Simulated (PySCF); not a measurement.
Isomers of C3H9N. All species are isolated molecules in the gas phase. One relaxed conformer stands for each flexible species; it need not be the lowest. Strings in code marks are SMILES.

Quantity: electronic energy of isomers of C3H9N relative to `CC(C)N` (C–C–N–H torsion 62°), in kcal/mol.

Level 1: PBE-D3(BJ)/def2-TZVP // B3LYP-D3(BJ)/def2-TZVP (PySCF)
Level 2: PBE/6-31G* // B3LYP-D3(BJ)/def2-TZVP (PySCF)
Level 3: HF/3-21G // B3LYP-D3(BJ)/def2-TZVP (PySCF)
Level 4: HF/STO-3G // B3LYP-D3(BJ)/def2-TZVP (PySCF)

| species | level 2 | level 3 | level 4 |
|---|---|---|---|
| `CCNC` (C–C–N–C torsion 64°) | 6.14 | 7.22 | 3.11 |
| `CCCN` (C–C–C–N torsion -63°, C–C–N–H torsion 62°) | 1.94 | 2.34 | 1.87 |
| `CN(C)C` | 8.17 | 10.5 | 4.22 |

Question: What does level 1 give for each, and how far do the other levels lie from it on average?

Answer: 
- `CCNC` (C–C–N–C torsion 64°): 8.86
- `CCCN` (C–C–C–N torsion -63°, C–C–N–H torsion 62°): 2.28
- `CN(C)C`: 12.8
Mean absolute difference from level 1, which has limits of its own, over these rows (drawn at random from the members that have all these levels): level 2 2.55 kcal/mol, level 3 1.33 kcal/mol, level 4 4.90 kcal/mol.
